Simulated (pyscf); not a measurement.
# Elimination: HO–Si(OH)(OH)–CH(F)–F -> F–CH₂–F + O=Si(OH)–OH

Gas phase, singlet surface, charge 0. Bonds broken: C2–Si4, O7–H11. Bonds formed: C2–H11. PySCF, gas phase, ωB97X-D3(BJ)/def2-SVP geometries.

Transition state (Å):

```xyz
11

F      1.4989    -0.5891    -0.4332
C      0.1579    -0.5632    -0.2094
F     -0.1982    -1.6817     0.4866
Si    -1.1998     1.1285     0.4524
O     -2.5425     0.2201     0.6448
O     -1.4108     2.0171    -0.8931
O     -0.1385     1.4685     1.5553
H     -0.3391    -0.6056    -1.1978
H     -2.5475    -0.4021     1.3825
H     -2.2199     1.8796    -1.3994
H      0.2576     0.4299     0.7670
```

One imaginary mode, 1608i cm⁻¹; descent along it reached the two sides named, in the forms told below.

| bond | change | reactant side (Å) | saddle | product side |
|---|---|---|---|---|
| C2–Si4 | breaks | 1.903 | 2.268 | 3.7 |
| O7–H11 | breaks | 0.965 | 1.363 | 2.155 |
| C2–H11 | forms | 2.8 | 1.396 | 1.101 |

Electronic energies relative to the reactant's lowest minimum found (eV):

```json
[
 {"level": "ωB97X-D3(BJ)/def2-TZVP", "barrier": "3.08", "reaction energy": "+1.61", "reverse barrier": "1.47"},
 {"level": "PBE/def2-TZVP", "barrier": "2.62", "reaction energy": "+1.30", "reverse barrier": "1.32"},
 {"level": "r²SCAN/def2-TZVP", "barrier": "2.80", "reaction energy": "+1.48", "reverse barrier": "1.32"},
 {"level": "B3LYP-D3(BJ)/def2-TZVP", "barrier": "2.96", "reaction energy": "+1.42", "reverse barrier": "1.53"},
 {"level": "PBE0-D3(BJ)/def2-TZVP", "barrier": "2.91", "reaction energy": "+1.57", "reverse barrier": "1.34"},
 {"level": "M06-2X/def2-TZVP", "barrier": "3.10", "reaction energy": "+1.61", "reverse barrier": "1.48"},
 {"level": "ωB97M-D3(BJ)/def2-TZVP", "barrier": "3.01", "reaction energy": "+1.51", "reverse barrier": "1.50"},
 {"level": "HF/def2-TZVP", "barrier": "3.80", "reaction energy": "+1.48", "reverse barrier": "2.31"}
]
```

With ωB97M-D3(BJ)/def2-TZVP energies and thermal terms (ideal gas, 1 atm, RRHO with modes under 100 cm⁻¹ raised to 100, one conformer, R ln 2 for chiral ones without a mode under 150 cm⁻¹), in eV:

```csv
T (K),ΔH‡,ΔG‡,ΔH,ΔG
298,2.90,2.92,+1.50,+1.04
600,2.86,2.96,+1.43,+0.60
900,2.84,3.01,+1.36,+0.20
1200,2.82,3.07,+1.30,-0.18
```

On the product side the descent ends in a complex (not fully relaxed), 0.32 eV under the separated species and 1.79 eV under the saddle at ωB97X-D3(BJ)/def2-TZVP. At the saddle there is also a short H–Si contact that neither side keeps. The same reactants have a lower exit, to cyclic CH₃FO₃Si (SMILES O[Si]1(O)OC1F) + HF (barrier +2.66 eV at ωB97M-D3(BJ)/def2-TZVP, against +3.01 eV here). This is the saddle that the search found; another between the same sides may lie lower.
